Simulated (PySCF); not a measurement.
**CH3BO (Borane carbonyl): levels of theory compared**

We compute a comparison of 6 runs (BHLYP/def2-TZVP, M06-L/def2-TZVP, PBE0/def2-TZVP, SVWN5/def2-TZVP, r2SCAN/def2-TZVP, wB97X/def2-TZVP) of CH3BO (Borane carbonyl). 

Program for the calculation: PySCF 2.14.0.

2 further runs of the same task are left out: 2 set aside as unsound or not needed. Runs told in other sessions of the task aren't counted.

## (1) Starting point

The species is CH3BO (6 atoms), meant as a singlet with charge 0. As SMILES, `[BH3-]C#[O+]`. Geometry: relaxed at GFN2-xTB.

Bond lengths: B1–C2 1.473 Å, C2–O3 1.142 Å, B1–H4 1.186 Å, B1–H5 1.187 Å, B1–H6 1.188 Å. Angles: B1–C2–O3 178.8°, C2–B1–H4 107.2°, C2–B1–H5 106.3°, C2–B1–H6 105.3°, H4–B1–H5 112.5°, H4–B1–H6 112.5°, H5–B1–H6 112.4°.

## (2) A single-point energy at BHLYP/def2-TZVP (run 1)

Contents of run.py:

```python
# Borane carbonyl
from pyscf import gto, dft

system = gto.M(
    atom='''
B     -0.267820     0.395530    -0.192970
C      0.482140    -0.749160     0.351570
O      1.081050    -1.621230     0.782350
H     -1.421210     0.151210    -0.065180
H      0.052740     0.493160    -1.331590
H      0.073090     1.330480     0.455820
''',
    max_memory=1860,
    basis='def2-tzvp',
    spin=0,
    verbose=4,
)

ks = dft.RKS(system)
ks.xc = 'bhandhlyp'
ks.conv_tol = 1e-10
ks.grids.level = 5
ks.kernel()
if not ks.converged:
    ks = ks.newton().run(ks.mo_coeff, ks.mo_occ)

energy = ks.e_tot
print('E(%s) = %.9f' % ('BHLYP', energy))
```

Command:

```
$ OMP_NUM_THREADS=1 python run.py
```

What it wrote:

```text
PySCF version 2.14.0

[... 74 lines left out ...]
converged SCF energy = -139.939895739681
E(BHLYP) = -139.939895740
```

Wall time 17 s (1 thread of Arm Neoverse V1, shared host); peak memory 0.57 GiB.

## (3) A single-point energy at M06-L/def2-TZVP (run 2)

Contents of job.py:

```python
from pyscf import gto, dft

mol = gto.M(
    atom='''
B     -0.506106     0.747443    -0.364660
C      0.911113    -1.415707     0.664371
O      2.042888    -3.063681     1.478427
H     -2.685698     0.285745    -0.123172
H      0.099664     0.931937    -2.516340
H      0.138120     2.514243     0.861375
''',
    basis='def2-tzvp',
    max_memory=1860,
    unit='bohr',
    verbose=3,
    spin=0,
)

calc0 = dft.RKS(mol, xc='m06-l')
calc0.grids.level = 5
calc0.conv_tol = 1e-10
calc0.kernel()
if not calc0.converged:
    calc0 = calc0.newton().run(calc0.mo_coeff, calc0.mo_occ)

etot = calc0.e_tot
print(f'total energy: {etot:.8f} hartree')
```

Command:

```
$ OMP_NUM_THREADS=1 python job.py
```

What it wrote:

```text
converged SCF energy = -140.014626296498
total energy: -140.01462630 hartree
```

Run time: 40 s. Hardware: 1 thread of Arm Neoverse V1, shared host; peak memory 0.62 GiB.

Runs 3 to 5 aren't shown in full; the table further down has their settings and results.

## (4) A single-point energy at wB97X/def2-TZVP (run 6)

Contents of input.xyz:

```xyz
6
CH3BO
B     -0.267820     0.395530    -0.192970
C      0.482140    -0.749160     0.351570
O      1.081050    -1.621230     0.782350
H     -1.421210     0.151210    -0.065180
H      0.052740     0.493160    -1.331590
H      0.073090     1.330480     0.455820
```

Contents of input.py:

```python
from pyscf import gto, dft

molecule = gto.M(
    atom='input.xyz',
    max_memory=1860,
    charge=0,
    basis='def2-tzvp',
    verbose=3,
)

mf = dft.RKS(molecule, xc='wb97x')
mf.conv_tol = 1e-10
mf.grids.level = 5
mf.kernel()
if not mf.converged:
    mf = mf.newton().run(mf.mo_coeff, mf.mo_occ)

e_final = mf.e_tot
print('E = %.10f Eh' % e_final)
```

Command:

```
$ OMP_NUM_THREADS=1 python input.py
```

What it wrote:

```text
converged SCF energy = -139.978956507351
E = -139.9789565074 Eh
```

Run time: 26 s. Hardware: 1 thread of Arm Neoverse V1, shared host; peak memory 0.57 GiB.

## (5) Overview of the runs

| run | level | energy (Eh) | dipole moment (D) | HOMO energy (eV) | LUMO energy (eV) | wall time |
| --- | --- | --- | --- | --- | --- | --- |
| 1 | BHLYP/def2-TZVP | -139.939896 | 1.28 | -10.92 | -0.33 | 17 s |
| 2 | M06-L/def2-TZVP | -140.014626 | 1.22 | -8.54 | -2.16 | 40 s |
| 3 | PBE0/def2-TZVP | -139.851998 | 1.16 | -9.65 | -1.45 | 17 s |
| 4 | SVWN5/def2-TZVP | -138.830216 | 0.88 | -8.43 | -2.65 | 11 s |
| 5 | r2SCAN/def2-TZVP | -139.943437 | 1.05 | -8.67 | -2.27 | 38 s |
| 6 | wB97X/def2-TZVP | -139.978957 | 1.38 | -12.06 | 0.82 | 26 s |

## (6) What came out

| quantity | value |
| --- | --- |
| run 6: total energy | -139.97896 Eh |
| run 6: dipole moment | 1.38 D |
| run 6: HOMO energy | -12.06 eV |
| run 6: LUMO energy | 0.82 eV |
| run 6: HOMO–LUMO gap | 12.88 eV |

The dipole moment (its size) runs from 0.88 D (SVWN5/def2-TZVP) to 1.38 D (wB97X/def2-TZVP). The HOMO–LUMO gap runs from 5.78 eV (SVWN5/def2-TZVP) to 12.88 eV (wB97X/def2-TZVP). Totals of different functionals can't be ranked against each other. All runs together took 2.5 min, the longest 40 s.
